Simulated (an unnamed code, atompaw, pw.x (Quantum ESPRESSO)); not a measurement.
## What a changed setting does to a pw.x run (fcc Ra)

Potential: PAW, atompaw 4.2.0.5, PBEsol; core [Xe] 4f14 5d10, reference 6s2 6p6 6d0 7s2 7p0; waves: 6s (bound): rc 2.45 bohr; 7s (bound): rc 3.00 bohr; 6p (bound): rc 3.00 bohr; 7p (bound, empty): rc 3.00 bohr; 6d (bound, empty): rc 3.00 bohr; 6d channel at 5.05 Ry: rc 3.00 bohr; local part: bessel scheme, radius 2.70 bohr; core correction: smooth core density matched at 2.50 bohr; augmentation: sinc compensation charge, radius 2.70 bohr; PAW radius 3.00 bohr; waves and projectors: custom rrkj vanderbiltortho.

The reference run (k-mesh 9³, cutoffs 40/400 Ry, Fermi–Dirac 0.01 Ry, mixing_beta 0.4, conv_thr 1e-9, no spin) gives -0.24 GPa at 68.232 Å³/atom, where all-electron LAPW gives -0.33 GPa. This run, with its own iteration cap, changes k-mesh points per axis to 20.

```
&control
  calculation='scf', prefix='x', pseudo_dir='./', outdir='./tmp', tstress=.true., disk_io='none'
/
&system
  ibrav=0, nat=1, ntyp=1, ecutwfc=40, ecutrho=400, nbnd=12,
  occupations='smearing', smearing='fd', degauss=0.01
/
&electrons
  conv_thr=1e-09, mixing_beta=0.4, electron_maxstep=50
/
ATOMIC_SPECIES
Ra 1.0 Ra.UPF
CELL_PARAMETERS angstrom
  0.00000000 3.24329188 3.24329188
  3.24329188 0.00000000 3.24329188
  3.24329188 3.24329188 0.00000000
ATOMIC_POSITIONS crystal
Ra 0.0000 0.0000 0.0000
K_POINTS automatic
20 20 20 0 0 0
```

```bash
pw.x < Ra.scf.in > Ra.scf.out
```

Question: How does the run end?

Answer: It converges in 13 iterations; the free energy moves by -0.2 meV/atom and the pressure by +0.00 GPa. The result is that of the reference run.

```
Message from routine setup:
     using ibrav=0 with symmetry is DISCOURAGED, use correct ibrav instead
     lattice parameter (alat)  =       8.6676  a.u.
     unit-cell volume          =     460.4524 (a.u.)^3
     number of electrons       =        10.00
     number of Kohn-Sham states=           12
     kinetic-energy cutoff     =      40.0000  Ry
     charge density cutoff     =     400.0000  Ry
     scf convergence threshold =      1.0E-09
     Exchange-correlation= SLA PW PSX PSC
     number of k points=   256  Fermi-Dirac smearing, width (Ry)=  0.0100
     iteration #  1     ecut=    40.00 Ry     beta= 0.40
     total energy              =    -898.35617230 Ry
     estimated scf accuracy    <       0.01662126 Ry
     iteration #  2     ecut=    40.00 Ry     beta= 0.40
     total energy              =    -898.35660620 Ry
     estimated scf accuracy    <       0.00473632 Ry
     iteration #  3     ecut=    40.00 Ry     beta= 0.40
     total energy              =    -898.35686597 Ry
     estimated scf accuracy    <       0.00000918 Ry
     iteration #  4     ecut=    40.00 Ry     beta= 0.40
     c_bands:  1 eigenvalues not converged
     total energy              =    -898.35691416 Ry
     estimated scf accuracy    <       0.00000318 Ry
     iteration #  5     ecut=    40.00 Ry     beta= 0.40
     total energy              =    -898.35691662 Ry
     estimated scf accuracy    <       0.00000250 Ry
     iteration #  6     ecut=    40.00 Ry     beta= 0.40
     total energy              =    -898.35691815 Ry
     estimated scf accuracy    <       0.00000047 Ry
     iteration #  7     ecut=    40.00 Ry     beta= 0.40
     total energy              =    -898.35691842 Ry
     estimated scf accuracy    <       0.00000087 Ry
     iteration #  8     ecut=    40.00 Ry     beta= 0.40
     total energy              =    -898.35691847 Ry
     estimated scf accuracy    <       0.00000007 Ry
     iteration #  9     ecut=    40.00 Ry     beta= 0.40
     total energy              =    -898.35691847 Ry
     estimated scf accuracy    <       0.00000002 Ry
     iteration # 10     ecut=    40.00 Ry     beta= 0.40
     total energy              =    -898.35691848 Ry
     estimated scf accuracy    <          7.7E-09 Ry
     iteration # 11     ecut=    40.00 Ry     beta= 0.40
     total energy              =    -898.35691846 Ry
     estimated scf accuracy    <       0.00000006 Ry
     iteration # 12     ecut=    40.00 Ry     beta= 0.40
     total energy              =    -898.35691846 Ry
     estimated scf accuracy    <          2.7E-09 Ry
     iteration # 13     ecut=    40.00 Ry     beta= 0.40
     the Fermi energy is     5.8023 ev
!    total energy              =    -898.35691846 Ry
     estimated scf accuracy    <          2.4E-10 Ry
     smearing contrib. (-TS)   =      -0.00581737 Ry
     convergence has been achieved in  13 iterations
          total   stress  (Ry/bohr**3)                   (kbar)     P=       -2.34
     Message from routine punch:
     Nothing written, as per user request (disk_io='none')
```

The run took about 2.6 min on one core of a shared host (Intel(R) Xeon(R) Platinum 8259CL CPU @ 2.50GHz, 96 threads, 755 GiB, load 54).

Quantum ESPRESSO was version 7.5.
